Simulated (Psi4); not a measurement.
# C2H3S (SMILES C=[C]S) at UB3LYP/6-31G(d) (spherical functions)

What is the vertical ionisation energy of C2H3S at UB3LYP/6-31G* (spherical functions)? The job is set up through a Python script.

The calculation is run with Psi4 1.11.

2 further runs of the same task are left out: 2 set aside as unsound or not needed.

## Step 1: The system as given

C2H3S has 6 atoms, charge 0, and is taken as a doublet. As SMILES, `C=[C]S`. Geometry: relaxed at GFN2-xTB.

Bond lengths: C1–C2 1.301 Å, C2–S3 1.692 Å, C1–H4 1.080 Å, C1–H5 1.088 Å, S3–H6 1.342 Å. Angles: C1–C2–S3 137.6°, C2–C1–H4 120.5°, C2–C1–H5 124.4°, C2–S3–H6 95.6°, H4–C1–H5 115.0°.

## Step 2: Energy and forces at UB3LYP/6-31G(d) (spherical functions)

run.py reads:

```python
import psi4

psi4.set_memory(1600000000)
psi4.set_num_threads(1)
psi4.core.set_output_file('run.log', False)

mol = psi4.geometry("""
0 2
C     -0.67648416     0.26240737    -1.84452388
C     -0.50106088    -0.30760962     0.54097190
S      1.76938837    -1.25695133     2.58225406
H     -2.50122260     0.54945677    -2.71018852
H      0.93297668     0.57298386    -3.08539364
H      0.97640259     0.17969406     4.51689897
units bohr
symmetry c1
""")

options = {'basis': '6-31G*', 'reference': 'uks', 'puream': True, 'e_convergence': 1e-09, 'd_convergence': 1e-08, 'scf_type': 'pk', 'dft_radial_points': 99, 'dft_spherical_points': 590, 'maxiter': 200}
psi4.set_options(options)

E = psi4.gradient("b3lyp")
print('gradient / Eh bohr^-1')
print(E.np.round(6))
for k, v in sorted(psi4.core.scalar_variables().items()):
    print(f'{k:45s} {v:18.10f}')
```

Started as:

```bash
$ python run.py
```

run.log, shortened:

```text
[...]
  Running in c1 symmetry.
[...]
  Nuclear repulsion =   85.843448223699028
[...]
  Multiplicity = 2
[...]
  Nalpha       = 16
  Nbeta        = 15
[...]
    Number of basis functions: 52
[...]
   @UKS iter   1:  -475.86833937169234   -9.52812e-02   1.16860e-02 ADIIS/DIIS
[...]
   @UKS iter  15:  -476.09576838038947   -3.41061e-12   8.57110e-09 DIIS
[...]
   @S^2 Observed:                7.565152964E-01
[...]
    Orbital Energies [Eh]
    ---------------------
    Alpha Occupied:
       1A    -88.889335     2A    -10.220073     3A    -10.183391
       4A     -7.967901     5A     -5.931411     6A     -5.928514
       7A     -5.922829     8A     -0.823739     9A     -0.729922
      10A     -0.547325    11A     -0.467768    12A     -0.431411
      13A     -0.405100    14A     -0.326451    15A     -0.263458
      16A     -0.204214
    Alpha Virtual:
      17A      0.003605    18A      0.035222    19A      0.077336
      20A      0.136211    21A      0.187120    22A      0.288606
      23A      0.306059    24A      0.337327    25A      0.362726
[...]
  @UKS Final Energy:  -476.09576838038947
   => Energetics <=
    Nuclear Repulsion Energy =             85.8434482236990277
    One-Electron Energy =                -824.0489241754185059
    Two-Electron Energy =                 292.4731211184470112
    DFT Exchange-Correlation Energy =     -30.3634135471170232
    Empirical Dispersion Energy =           0.0000000000000000
    VV10 Nonlocal Energy =                  0.0000000000000000
    Total Energy =                       -476.0957683803894724
[...]
 Multipole Moments:
 ------------------------------------------------------------------------------------
     Multipole            Electronic (a.u.)      Nuclear  (a.u.)        Total (a.u.)
 ------------------------------------------------------------------------------------
 L = 1.  Multiply by 2.5417464519 to convert [e a0] to [Debye]
 Dipole X            :          1.3614628           -1.3343878            0.0270750
 Dipole Y            :         -1.3860773            1.6321220            0.2460447
 Dipole Z            :          2.3405651           -2.2694085            0.0711566
 Magnitude           :                                                    0.2575545
[...]
  -Total Gradient:
     Atom            X                  Y                   Z
    ------   -----------------  -----------------  -----------------
       1        0.000711909250    -0.005804859591     0.017675941396
       2        0.007136520290     0.002426960954    -0.009902277845
       3       -0.008460225685     0.005412105045    -0.005854654659
       4        0.007012234472     0.000240884187     0.003437439835
       5       -0.004732067907    -0.000175257743     0.001095602018
       6       -0.001665033661    -0.002099522203    -0.006452263846
[...]
```

On the terminal:

```text
gradient / Eh bohr^-1
[[ 0.000712 -0.005805  0.017676]
 [ 0.007137  0.002427 -0.009902]
 [-0.00846   0.005412 -0.005855]
 [ 0.007012  0.000241  0.003437]
 [-0.004732 -0.000175  0.001096]
 [-0.001665 -0.0021   -0.006452]]
CURRENT ENERGY                                   -476.0957683804
CURRENT REFERENCE ENERGY                         -476.0957683804
DD SOLVATION ENERGY                                 0.0000000000
DFT FUNCTIONAL TOTAL ENERGY                      -476.0957683804
DFT TOTAL ENERGY                                 -476.0957683804
DFT VV10 ENERGY                                     0.0000000000
DFT XC ENERGY                                     -30.3634135471
GRID ELECTRONS ALPHA                               15.9999999244
GRID ELECTRONS BETA                                14.9999999046
GRID ELECTRONS TOTAL                               30.9999998290
NUCLEAR REPULSION ENERGY                           85.8434482237
ONE-ELECTRON ENERGY                              -824.0489241754
PCM POLARIZATION ENERGY                             0.0000000000
PE ENERGY                                           0.0000000000
SCF ITERATION ENERGY                             -476.0957683804
SCF ITERATIONS                                     15.0000000000
SCF TOTAL ENERGY                                 -476.0957683804
TWO-ELECTRON ENERGY                               292.4731211184
XC GRID RADIAL POINTS                              99.0000000000
XC GRID SPHERICAL POINTS                          590.0000000000
XC GRID TOTAL POINTS                           332191.0000000000
```

It took 13 s on 1 thread of AMD EPYC 9R45 (Zen 5), shared host; peak memory 0.68 GiB.

## Step 3: The singlet cation at the same level

job.py reads:

```python
import psi4

psi4.set_memory(1600000000)
psi4.set_num_threads(1)
psi4.set_output_file('c2h3s.out', False)

geom = psi4.geometry("""
1 1
C
C 1 1.301204
S 2 1.691963 1 137.63409
H 1 1.079501 2 120.53846 3 170.51797
H 1 1.087917 4 115.01666 2 -177.26205
H 3 1.342445 2 95.55273 1 140.13098
units angstrom
symmetry c1
no_reorient
no_com
""")

options = {'basis': '6-31G*', 'puream': True, 'e_convergence': 1e-09, 'd_convergence': 1e-08, 'scf_type': 'pk', 'dft_radial_points': 99, 'dft_spherical_points': 590}
psi4.set_options(options)

result, w = psi4.gradient("B3LYP", return_wfn=True)
print('gradient / Eh bohr^-1')
print(result.np.round(6))
print(f'energy = {w.energy():.10f} Eh')
```

Started as:

```bash
$ python job.py
```

c2h3s.out, shortened:

```text
[...]
  Running in c1 symmetry.
[...]
  Nuclear repulsion =   85.843440213277873
[...]
  Multiplicity = 1
[...]
  Nalpha       = 15
  Nbeta        = 15
[...]
    Number of basis functions: 52
[...]
   @RKS iter   1:  -475.65341504994973    1.19643e-01   9.47984e-03 DIIS/ADIIS
[...]
   @RKS iter  12:  -475.79586112109047   -1.98952e-12   7.42827e-09 DIIS
[...]
  @RKS Final Energy:  -475.79586112109047
   => Energetics <=
    Nuclear Repulsion Energy =             85.8434402132778729
    One-Electron Energy =                -815.5405059442080073
    Two-Electron Energy =                 283.9701644175424917
    DFT Exchange-Correlation Energy =     -30.0689598077028108
    Empirical Dispersion Energy =           0.0000000000000000
    VV10 Nonlocal Energy =                  0.0000000000000000
    Total Energy =                       -475.7958611210904678
[...]
 Multipole Moments:
 ------------------------------------------------------------------------------------
     Multipole            Electronic (a.u.)      Nuclear  (a.u.)        Total (a.u.)
 ------------------------------------------------------------------------------------
 L = 1.  Multiply by 2.5417464519 to convert [e a0] to [Debye]
 Dipole X            :         -0.4828660            0.7978560            0.3149900
 Dipole Y            :         -1.0439289            1.3421596            0.2982307
 Dipole Z            :          2.2360184           -2.6751939           -0.4391755
 Magnitude           :                                                    0.6172807
[...]
  -Total Gradient:
     Atom            X                  Y                   Z
    ------   -----------------  -----------------  -----------------
       1        0.007162437025    -0.034902328174    -0.001771128089
       2       -0.014624314069     0.074887736280    -0.005551633428
       3        0.022955841842    -0.042400346996     0.007236352808
       4        0.013214303859    -0.006459882941     0.007561027128
       5       -0.014769259272     0.004748382858    -0.003611556294
       6       -0.013938265478     0.004123120970    -0.003862912726
[...]
```

Standard output:

```text
gradient / Eh bohr^-1
[[ 0.007162 -0.034902 -0.001771]
 [-0.014624  0.074888 -0.005552]
 [ 0.022956 -0.0424    0.007236]
 [ 0.013214 -0.00646   0.007561]
 [-0.014769  0.004748 -0.003612]
 [-0.013938  0.004123 -0.003863]]
energy = -475.7958611211 Eh
```

Run time: 7.2 s. Hardware: 1 thread of AMD EPYC 9R45 (Zen 5), shared host; peak memory 0.68 GiB.

## Step 4: Outcome

Level: UB3LYP/6-31G* (spherical functions).

| quantity | value |
| --- | --- |
| doublet C2H3S: total energy | -476.09577 Eh |
| doublet C2H3S: dipole moment | 0.65 D |
| doublet C2H3S: HOMO energy (highest over α and β) | -5.56 eV |
| doublet C2H3S: LUMO energy (lowest over α and β) | -2.03 eV |
| doublet C2H3S: ⟨S²⟩ | 0.757 |
| doublet C2H3S: largest force on an atom | 0.957 eV/Å |
| singlet cation: total energy | -475.79586 Eh |
| singlet cation: HOMO energy | -14.13 eV |
| singlet cation: LUMO energy | -10.63 eV |
| singlet cation: HOMO–LUMO gap | 3.50 eV |
| singlet cation: largest force on an atom | 3.934 eV/Å |
| vertical ionisation energy (to the singlet cation) | 8.161 eV |

What this shows: Removing an electron at fixed nuclei costs 8.16 eV (787 kJ/mol). The largest force (doublet C2H3S) is 0.96 eV/Å: the shape isn't a stationary point for this species at this level. Only the singlet of the ionised species was computed; a triplet could lie lower.
